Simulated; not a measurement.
A nudged elastic band was laid between two geometries of ClH4NSi (7 atoms, charge 0, multiplicity 1).

All numbers below come from an electronic-structure code, RKS PBE0-D4/def2-SVP.

```
movable images  : 9
climbing image  : yes
spring          : 5.0 eV/Å²
optimiser       : quadratic models (default)
start path      : through a guess of the saddle point
force threshold : 0.05 eV/Å
iteration limit : 60
end points      : relaxed
```

Initial state:

```xyz
7
Properties=species:S:1:pos:R:3
Si 0.377 0.044 0.121
N 0.814 0.111 1.776
H 0.091 0.163 2.486
H 1.604 -0.433 2.107
H 1.611 0.189 -0.693
H -0.615 1.116 -0.148
Cl -0.524 -1.737 -0.486
```

Final state:

```xyz
7
Properties=species:S:1:pos:R:3
Si 0.121 0.419 -0.526
N 1.116 -0.059 1.211
H 0.483 -0.617 1.791
H 1.422 0.758 1.745
H 1.936 -0.634 1.013
H -0.906 1.125 0.374
Cl -0.815 -1.538 -0.445
```

(1) Which bonds break or form, and what moves?

(2) Give the energies along the band, and the barrier.

(3) What is the geometry of the highest image?

## Answers

(1) Bonds broken: Si1–H5. Bonds formed: N2–H5.

(2) The run converged. The highest image is number 7 of 0 to 10, 69.3 kcal/mol above the first end and 39.4 kcal/mol above the last; the last end lies 29.9 kcal/mol above the first. The profile has 2 maxima (images 3, 7) with wells between them (image 5): this band takes more than one step, which may be the mechanism or a detour left from its start path. Neighbouring images differ by up to 1.9 eV, so the band resolves the path poorly. A vibrational analysis at the climbing image gives one clearly imaginary mode, 1510i cm⁻¹: a first-order saddle point. The orbitals stay closed-shell, which can raise the energy where a bond breaks towards radicals; this wasn't checked here.

```tsv
image	path coordinate (Å)	energy (kcal/mol)	Si1–H5 (Å)	N2–H5 (Å)
0	0.00	0.0	1.49	2.60
1	0.71	1.6	1.49	2.58
2	1.41	3.2	1.49	2.63
3	2.12	3.3	1.49	2.73
4	2.83	1.8	1.49	2.68
5	3.53	0.4	1.48	2.54
6	4.24	24.6	1.48	2.03
7	4.95	69.3	1.63	1.38
8	5.90	32.4	2.45	1.02
9	6.85	30.5	2.65	1.02
10	7.81	29.9	2.60	1.02
```

(3) 
```xyz
7
Properties=species:S:1:pos:R:3:forces:R:3
Si 0.284 -0.130 -0.248 0.00 0.00 0.00
N 0.970 -0.019 1.491 0.00 0.00 0.00
H 1.250 -0.903 1.914 0.00 0.00 0.00
H 0.741 0.672 2.212 0.00 0.00 0.00
H 1.789 -0.071 0.380 0.00 0.00 0.00
H -0.260 1.266 -0.335 0.00 0.00 0.00
Cl -1.417 -1.363 -0.251 0.00 0.00 0.00
```

The run took 8.8 min on 1 thread of Arm Neoverse V2, with other jobs on the host, peak memory 0.13 GiB.
